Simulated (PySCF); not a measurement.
# One shape, several levels: C4H6O2 (methacrylic acid)

We compute a comparison of 4 runs (HF/STO-3G, HF/3-21G, B3LYP/6-31G*, SCS-MP2/def2-SVP) of C4H6O2 (methacrylic acid). The job is set up through a Python script.

The results are computed with PySCF 2.14.0.

1 further run of the same task is left out (set aside as unsound or not needed).

## Step 1: The system as given

The species is C4H6O2 (12 atoms), meant as a singlet with charge 0. As SMILES, `C=C(C)C(=O)O`. Geometry: relaxed at GFN2-xTB. This is one conformer, not always the lowest.

Bond lengths: C1–C2 1.330 Å, C2–C3 1.494 Å, C2–C4 1.485 Å, C4–O5 1.206 Å, C4–O6 1.342 Å, C1–H7 1.076 Å, C1–H8 1.077 Å, C3–H9 1.089 Å, C3–H10 1.089 Å, C3–H11 1.086 Å, O6–H12 0.970 Å. Some angles: C1–C2–C3 124.4°, C1–C2–C4 118.3°, C3–C2–C4 117.3°, C2–C4–O5 125.2°, C2–C4–O6 113.0°, O5–C4–O6 121.9°, C2–C1–H7 122.0°, C2–C1–H8 120.5°, C2–C3–H9 110.1°, C2–C3–H10 110.1°.

## Step 2: A single-point energy at HF/STO-3G (run 1)

input.py

```python
from pyscf import gto

system = gto.M(
    atom='''
C       -0.526110      -1.451520      -0.688140
C       -0.052500      -0.344590      -0.123660
C        1.223740      -0.269690       0.649450
C       -0.838050       0.907420      -0.263600
O       -1.874150       1.013120      -0.871390
O       -0.277200       1.950690       0.367890
H       -0.006630      -2.391980      -0.622930
H       -1.455010      -1.432790      -1.232470
H        1.029520       0.085800       1.660140
H        1.904510       0.438700       0.180210
H        1.698570      -1.245620       0.696710
H       -0.826690       2.740470       0.247770
''',
    max_memory=1860,
    verbose=4,
    basis='sto-3g',
)

calc0 = system.RHF()
calc0.conv_tol = 1e-10
calc0.kernel()
if not calc0.converged:
    calc0 = calc0.newton().run(calc0.mo_coeff, calc0.mo_occ)

etot = calc0.e_tot
print('Final energy', etot)
```

Started as:

```
$ OMP_NUM_THREADS=1 python input.py
```

The program printed:

```text
PySCF version 2.14.0

[... 68 lines left out ...]
converged SCF energy = -300.745540161578
Final energy -300.74554016157776
```

It took 0.74 s on 1 thread of Arm Neoverse V2, shared host; peak memory 0.12 GiB.

## Step 3: A single-point energy at HF/3-21G (run 2)

start.xyz

```xyz
12
C4H6O2
C     -0.526110    -1.451520    -0.688140
C     -0.052500    -0.344590    -0.123660
C      1.223740    -0.269690     0.649450
C     -0.838050     0.907420    -0.263600
O     -1.874150     1.013120    -0.871390
O     -0.277200     1.950690     0.367890
H     -0.006630    -2.391980    -0.622930
H     -1.455010    -1.432790    -1.232470
H      1.029520     0.085800     1.660140
H      1.904510     0.438700     0.180210
H      1.698570    -1.245620     0.696710
H     -0.826690     2.740470     0.247770
```

run.py

```python
from pyscf import gto, scf

system = gto.M(
    atom='start.xyz',
    basis='3-21g',
    verbose=4,
    max_memory=1860,
)

calc0 = scf.RHF(system)
calc0.conv_tol = 1e-10
calc0.kernel()
if not calc0.converged:
    calc0 = calc0.newton().run(calc0.mo_coeff, calc0.mo_occ)

etot = calc0.e_tot
print(f'total energy: {etot:.8f} hartree')
```

Started as:

```
$ OMP_NUM_THREADS=1 python run.py
```

The program printed:

```text
PySCF version 2.14.0

[... 70 lines left out ...]
converged SCF energy = -302.991571708998
total energy: -302.99157171 hartree
```

It took 0.76 s on 1 thread of Arm Neoverse V2, shared host; peak memory 0.12 GiB.

Run 3 isn't shown in full; the table further down has it.

## Step 4: The energy at SCS-MP2/def2-SVP (run 4)

run.py

```python
from pyscf import gto, mp

mol = gto.M(
    atom='''
C       -0.526110      -1.451520      -0.688140
C       -0.052500      -0.344590      -0.123660
C        1.223740      -0.269690       0.649450
C       -0.838050       0.907420      -0.263600
O       -1.874150       1.013120      -0.871390
O       -0.277200       1.950690       0.367890
H       -0.006630      -2.391980      -0.622930
H       -1.455010      -1.432790      -1.232470
H        1.029520       0.085800       1.660140
H        1.904510       0.438700       0.180210
H        1.698570      -1.245620       0.696710
H       -0.826690       2.740470       0.247770
''',
    max_memory=1860,
    charge=0,
    spin=0,
    basis='def2-svp',
    verbose=3,
)

myscf = mol.RHF()
myscf.conv_tol = 1e-10
myscf.kernel()
if not myscf.converged:
    myscf = myscf.newton().run(myscf.mo_coeff, myscf.mo_occ)

pt = mp.MP2(myscf, frozen=6).run()
e_final = myscf.e_tot + 1.2 * pt.e_corr_os + pt.e_corr_ss / 3
print('E(%s) = %.9f' % ('SCS-MP2', e_final))
```

Started as:

```
$ OMP_NUM_THREADS=1 python run.py
```

The program printed:

```text
converged SCF energy = -304.465256652029
E(RMP2) = -305.362046280441  E_corr = -0.896789628412027
E(SCS-RMP2) = -305.342521066041  E_corr = -0.87726441401224
E(SCS-MP2) = -305.342521066
```

It took 3.9 s on 1 thread of Arm Neoverse V2, shared host; peak memory 0.37 GiB.

## Step 5: Overview of the runs

```
run                               level  integration grid  frozen core orbitals  energy (Eh)  dipole moment (D) of the reference  HOMO energy (eV)  LUMO energy (eV)  wall time
  1                           HF/STO-3G                 –                     –  -300.745540                                0.95             -8.37              6.54     0.74 s
  2                            HF/3-21G                 –                     –  -302.991572                                1.58            -10.24              3.07     0.76 s
  3  B3LYP/6-31G* (spherical functions)                 5                     –  -306.472454                                1.69             -7.30             -1.05       31 s
  4                    SCS-MP2/def2-SVP                 –                     6  -305.342521                                1.91            -10.33              2.82      3.9 s
```

## Step 6: Outcome

| quantity | value |
| --- | --- |
| run 4: total energy | -305.34252 Eh |
| run 4: dipole moment (Hartree–Fock density) | 1.91 D |
| run 4: HOMO energy (Hartree–Fock orbitals) | -10.33 eV |
| run 4: LUMO energy (Hartree–Fock orbitals) | 2.82 eV |
| run 4: HOMO–LUMO gap (Hartree–Fock orbitals) | 13.15 eV |
| run 4: correlation energy (6 core orbitals frozen) | -877.3 mEh |

Over runs 1, 2, 3 the dipole moment (its size) runs from 0.95 D (HF/STO-3G) to 1.69 D (B3LYP/6-31G*). The two ends differ in method and basis. Over runs 1, 2, 3 the HOMO–LUMO gap runs from 6.25 eV (B3LYP/6-31G*) to 14.91 eV (HF/STO-3G). In run 1 the basis is minimal, so the values are rough. All runs together took 37 s, the longest 31 s.
